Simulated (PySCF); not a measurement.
**revPBE/6-31G(d) (spherical functions) run of C3H7N (cyclopropylamine)**

Aim: the energy change on altering one bond length of C3H7N (cyclopropylamine) at revPBE/6-31G* (spherical functions), from 2 runs. 

The results are computed with PySCF 2.14.0.

1 further run of the same task is left out (set aside as unsound or not needed).

## (1) The molecule

C3H7N has 11 atoms, charge 0, and is taken as a singlet. As SMILES, `NC1CC1`. The coordinates come from a PBE0-D4/def2-TZVP relaxation. This is one conformer, not always the lowest.

Bond lengths: N1–C2 1.432 Å, C2–C3 1.495 Å, C2–C4 1.495 Å, C3–C4 1.500 Å, N1–H5 1.012 Å, N1–H6 1.012 Å, C2–H7 1.090 Å, C3–H8 1.083 Å, C3–H9 1.083 Å, C4–H10 1.083 Å, C4–H11 1.083 Å. Some angles: N1–C2–C3 116.9°, N1–C2–C4 116.9°, C3–C2–C4 60.2°, C2–C3–C4 59.9°, C2–C4–C3 59.9°, N1–C2–H7 118.3°, C3–C2–H7 115.8°, C4–C2–H7 115.8°, C2–N1–H5 111.1°, C2–N1–H6 111.1°.

## (2) The energy at revPBE/6-31G(d) (spherical functions)

job.py reads:

```python
from pyscf import gto, dft

molecule = gto.Mole()
molecule.atom = '''
N       -1.141310       0.922600      -0.439310
C        0.163770       0.489760      -0.037670
C        0.230400      -0.635790       0.944540
C        0.595180      -0.868230      -0.491310
H       -1.116440       1.351080      -1.356220
H       -1.514170       1.604590       0.209390
H        0.954840       1.235920       0.042510
H        1.020850      -0.627310       1.684370
H       -0.717670      -1.033510       1.283450
H        1.637360      -1.020160      -0.742340
H       -0.112810      -1.418930      -1.097410
'''
molecule.verbose = 3
molecule.max_memory = 1860
molecule.basis = '6-31g*'
molecule.build()

calc0 = dft.RKS(molecule)
calc0.xc = 'revpbe'
calc0.grids.level = 5
calc0.conv_tol = 1e-10
calc0.kernel()
if not calc0.converged:
    calc0 = calc0.newton().run(calc0.mo_coeff, calc0.mo_occ)

e_tot = calc0.e_tot
print(f'total energy: {e_tot:.8f} hartree')
```

Launch:

```sh
$ OMP_NUM_THREADS=1 python job.py
```

What it wrote:

```text
converged SCF energy = -173.182419163988
total energy: -173.18241916 hartree
```

It took 16 s on 1 thread of Arm Neoverse V1, shared host; peak memory 0.36 GiB.

## (3) The distorted shape, same level

input.xyz reads:

```xyz
11
C3H7N
N     -1.259998     0.810650    -0.451340
C      0.045082     0.377810    -0.049700
C      0.111712    -0.747740     0.932510
C      0.476492    -0.980180    -0.503340
H     -1.235128     1.239130    -1.368250
H     -1.632858     1.492640     0.197360
H      0.954840     1.235920     0.042510
H      0.902162    -0.739260     1.672340
H     -0.836358    -1.145460     1.271420
H      1.518672    -1.132110    -0.754370
H     -0.231498    -1.530880    -1.109440
```

run.py reads:

```python
from pyscf import gto, dft

mol = gto.M(
    atom='input.xyz',
    max_memory=1860,
    charge=0,
    basis='6-31g*',
    spin=0,
    verbose=3,
)

calc0 = dft.RKS(mol, xc='revpbe')
calc0.grids.level = 5
calc0.conv_tol = 1e-10
calc0.kernel()
if not calc0.converged:
    calc0 = calc0.newton().run(calc0.mo_coeff, calc0.mo_occ)

e_final = calc0.e_tot
print('Final energy', e_final)
```

Launch:

```sh
$ OMP_NUM_THREADS=1 python run.py
```

What it wrote:

```text
converged SCF energy = -173.173573547101
Final energy -173.17357354710094
```

Wall time 16 s (1 thread of Arm Neoverse V1, shared host); peak memory 0.36 GiB.

## (4) Outcome

At revPBE/6-31G* (spherical functions):

```
                                                         quantity          value
                                        first shape: total energy  -173.18242 Eh
                                       first shape: dipole moment         1.30 D
                                         first shape: HOMO energy       -4.94 eV
                                         first shape: LUMO energy        1.96 eV
                                       first shape: HOMO–LUMO gap        6.89 eV
                                    distorted shape: total energy  -173.17357 Eh
                                   distorted shape: dipole moment         1.09 D
                                     distorted shape: HOMO energy       -5.01 eV
                                     distorted shape: LUMO energy        1.60 eV
                                   distorted shape: HOMO–LUMO gap        6.62 eV
energy change with the C2–H7 bond stretched from 1.090 to 1.254 Å       0.241 eV
```

What this shows: With the C2–H7 bond stretched from 1.090 to 1.254 Å the energy rises by 0.24 eV (5.6 kcal/mol). The first shape isn't relaxed at this level, so the change isn't measured from a minimum.
